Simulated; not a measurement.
One change: `CCCC=O` becomes `CCCF`.

PBE0-D4/def2-TZVP geometries, multiplicity 1. Each molecule was computed in one conformer, which needn't be the lowest.

```
                                                                                  property  `CCCC=O`
                                            size of the dipole moment (PBE/def2-TZVPP) / D      2.51
                                                         HOMO energy (PBE/def2-TZVPP) / eV     -5.79
ideal-gas entropy at 298 K and 1 bar (rigid rotor, harmonic PBE0-D4/def2-TZVP) / J/(mol·K)       324
                                                       HOMO–LUMO gap (PBE/def2-TZVPP) / eV      4.02
                                            zero-point energy (PBE0-D4/def2-TZVP) / kJ/mol     296.6
                                                       LUMO energy (B3LYP/def2-TZVPP) / eV     -0.85
```

(1) Give the same properties after the change, and the shifts. (An estimate is asked.)

## Answers

(1) The program gave:
```tsv
property	`CCCF`	shift
size of the dipole moment (PBE/def2-TZVPP) / D	1.69	-0.82
HOMO energy (PBE/def2-TZVPP) / eV	-7.60	-1.81
ideal-gas entropy at 298 K and 1 bar (rigid rotor, harmonic PBE0-D4/def2-TZVP) / J/(mol·K)	295	-29
HOMO–LUMO gap (PBE/def2-TZVPP) / eV	8.13	4.11
zero-point energy (PBE0-D4/def2-TZVP) / kJ/mol	254.0	-42.6
LUMO energy (B3LYP/def2-TZVPP) / eV	0.96	1.81
```

With PBE0 the HOMO falls by 1.88 eV and the LUMO rises by 1.87 eV, so the gap widens by about 3.75 eV. PBE moves the HOMO by -1.81 eV and ωB97M-V by -1.85 eV. The zero-point energy changes by -42.6 kJ/mol with -6 modes. Dipoles are sizes alone; their direction can turn.

Positive LUMOs are unbound, so they and the gaps depend on the basis.

B3LYP here is the variant with VWN-RPA as its local correlation; programs differ in this.

Wall-clock times of runs on species here (11 to 13 atoms): PBE0-D4/def2-TZVPP single point (2 runs), 1.7 to 2.5 s each; B97M-V/def2-TZVPP single point (2 runs), 4 to 8.5 s each; wB97M-V/def2-TZVPP single point (2 runs), 4.8 to 10 s each; PBE0-D4/def2-TZVP relaxation (2 runs), 10 to 16 s each; PBE0-D4/def2-TZVP vibrational analysis (2 runs), 71 s to 2.5 min each. They ran on 4 threads of Arm Neoverse V2 or Intel Xeon Platinum 8175M. The hosts were shared, and the program was a development build.
